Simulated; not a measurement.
**BH: interaction energy of a dimer with the counterpoise correction from a Python script**

Wanted for BH: the interaction energy of a dimer with the counterpoise correction.

All numbers are computed with an electronic-structure code, driven from Python. Level of theory: CCSD(T)/def2-SVPD.

**1. The structure**

Bond lengths: B1–H2 1.135 Å.

The script holds or builds the structure itself.

**2. The script**

Input file bh_dimer.py:

```python
"""Interaction energy of two BH molecules, with the counterpoise correction."""

import dft as az

FIRST = [
    ("B", (0.0, 0.0, -0.5675)),
    ("H", (0.0, 0.0, 0.5675)),
]
SECOND = [
    ("B", (0.3846, -2.045, 1.799)),
    ("H", (-0.2712, -2.2081, 2.7108)),
]

def energy(atoms, ghosts=()):
    molecule = az.Crystal.molecule()
    for symbol, xyz in atoms:
        molecule = molecule.atom(symbol, xyz)
    calc = (
        molecule.calculation()
        .basis(gaussian="def2-SVPD")
        .correlation("ccsd_t")
    )
    deck = calc.input()
    if ghosts:
        deck = deck.set(az.key.basis.gaussian.ghost_atoms, [{"symbol": s, "position_ang": list(xyz)} for s, xyz in ghosts])
    return az.Session.from_dict(deck).plan().execute().report["free_energy_ev"]


def main() -> None:
    # ghost atoms carry the functions of the partner
    both = energy(FIRST + SECOND)
    alone = energy(FIRST) + energy(SECOND)
    ghosted = energy(FIRST, SECOND) + energy(SECOND, FIRST)
    print(f"dimer {both:.6f} eV")
    print(f"interaction, uncorrected   {(both - alone):8.3f} eV")
    print(f"interaction, counterpoise  {(both - ghosted):8.3f} eV")
    print(f"basis-set superposition    {(alone - ghosted):8.3f} eV")


if __name__ == "__main__":
    main()
```

**3. The run**

Started as:

```
python bh_dimer.py
```

The log of the run:

```text
dimer -1370.687985 eV
interaction, uncorrected     -0.027 eV
interaction, counterpoise     0.009 eV
basis-set superposition       0.036 eV
```

Run time: 1.6 s. Hardware: 1 thread of Intel Xeon Gold 6455B (Sapphire Rapids), shared host; peak memory 0.19 GiB.

Lines on the test bed's own set-up are left out of the output.

**4. The runs side by side**

One row for each of the 5 runs:

```tsv
run	system	ghost atoms	energy (eV)	iterations in all	CPU time (s)
1	B2H2	not set	-1370.6880	72	0.52
2	BH	not set	-685.3307	20	0.09
3	BH	not set	-685.3305	20	0.09
4	BH	a list of 2	-685.3487	19	0.27
5	BH	a list of 2	-685.3481	19	0.27
```

Totals carry meaning only in balanced differences at one level of theory.

**5. Outcome**

| quantity | value |
| --- | --- |
| interaction energy, uncorrected | -0.027 eV |
| interaction energy, counterpoise | 0.009 eV |
| runs compared | 5 |

Uncorrected it is -0.027 eV, with the counterpoise correction 0.009 eV; the difference, 0.04 eV, is the superposition error. The sign changes with the correction, so this basis doesn't settle it. The dimer is a generated trial pose of unrelaxed monomers, not a minimum, so the figure is no binding energy, and the basis set is small.
